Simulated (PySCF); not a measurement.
Work out the structure from these simulated measurements.

Formula: C5H8.

| Item | Value |
| --- | --- |
| Triplet | lowest triplet excitation (Tamm–Dancoff): 4.31 eV [TDA CAM-B3LYP/aug-cc-pVTZ] |
| Rotational structure | rotational constants A, B, C: 7.391, 7.311, 3.991 GHz [PBE0-D3(BJ)/def2-TZVP] |
| 1H NMR | chemical shifts (computed TMS as zero) by class: 6.10 (2 H), 2.46 (4 H), 1.88 (2 H) ppm [GIAO B97-2/pcSseg-2] |
| 13C NMR | chemical shifts (computed TMS as zero) by class: 140.7 (2 C), 37.5 (2 C), 27.6 (1 C) ppm [GIAO B97-2/pcSseg-2] |
| UV, first state | lowest singlet excitation: 5.99 eV (207 nm, f = 0.006) [TDDFT CAM-B3LYP/aug-cc-pVTZ] |
| UV, strongest line | among the 10 lowest singlet transitions: S5 at 6.87 eV (181 nm, f = 0.224) [TDDFT CAM-B3LYP/aug-cc-pVTZ] |
| Polarisability | 58.1 au [CAM-B3LYP/aug-cc-pVTZ] |
| Dipole | 0.24 D [CAM-B3LYP/aug-cc-pVTZ] |

Electronic properties: PySCF, gas phase, density fitting. Levels stand in brackets. The structure is a single PBE0-D3(BJ)/def2-TZVP conformer in the gas phase; no vibrational or solvent corrections. Each NMR value is the plain mean over a class of atoms that symmetry, rotation or inversion makes alike.

Q: Propose a structure and show how it fits.

A: Numbering: `[CH:1]1=[CH:2][CH2:3][CH2:4][CH2:5]1`. Its formula, C5H8, gives 2 degrees of unsaturation: 1 ring and 1 π bond in the structure found. 5 carbons fall into 3 classes; from least to most shielded: alkene CH carbon [C1/C2] (140.7 ppm, 2 C), allylic carbon [C3/C5] (37.5 ppm, 2 C), ring CH2 carbon [C4] (27.6 ppm). Hydrogen classes from least to most shielded: 2 H on 2 alkene CH carbons, C1/C2 (6.10 ppm), 4 H on 2 allylic carbons, C3/C5 (2.46 ppm), 2 H on a ring CH2 carbon, C4 (1.88 ppm). The optimised geometry has point group Cs and is an asymmetric top. Structure: `C1=CCCC1` (cyclopentene). Computed isomers that give other values at the same levels: `C#CC(C)C` (rotational constant A: 8.046 GHz; this holds for the one conformer computed); `C#CCCC` (rotational constant A: 23.766 GHz; this holds for the one conformer computed). The assignments are read from this structure; whether some other isomer fits the data as well wasn't checked.

Wall time of the runs with 13 atoms in the input: PBE0-D3(BJ)/def2-TZVP geometry optimisation (3 runs), 29 s to 4.8 min each on 1 to 2 threads; B97-2/pcSseg-2 NMR shielding, 47 s on 2 threads; TDDFT CAM-B3LYP/aug-cc-pVTZ, 92 s on 2 threads. They ran on Arm Neoverse V2 or Intel Xeon at 2.7 GHz. The times give a sense of scale, and aren't a controlled comparison. The hosts were shared with other jobs, which can slow a run.
